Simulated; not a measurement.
1T (CdI2-type) SnSe2, treated with G0W0@PBEsol (unnamed code hard PAW, contour deformation).

The same calculation (at the measured cell, 25.743 Å³/atom) with different numerical settings; throughout: k mesh 3×3×2:

| run | response cutoff (eV) | empty bands | quasiparticle gap on the mesh (eV) | quasiparticle gap at Γ (eV) | rough time |
|---|---|---|---|---|---|
| 1 | 100 | 322 | 1.536 | 1.554 | 80 core-s |
| 2 | 150 | 592 | 1.552 | 1.557 | 4 core-min |
| 3 | 200 | 911 | 1.543 | 1.551 | 10 core-min |
| 4 | 250 | 1273 | 1.537 | 1.546 | 30 core-min |
| 5 | 300 | 1674 | 1.535 | 1.545 | 50 core-min |

In the column quasiparticle gap at Γ (eV) the first row differs from the last by +0.009 and the next to last by +0.001.

The last row is no converged limit: other settings stay fixed. The 3×3×2 mesh also leaves out the L point, where the conduction band of SnSe2 has its minimum, so the gap on the mesh is larger than the fundamental (indirect) gap. In run 1 the lowest empty state on the mesh is at K, in the other runs at Γ.

Spin–orbit coupling is not included.

Note: filled d or f shells below the valence bands can shift G0W0 gaps through exchange with them, which wasn't tested here.
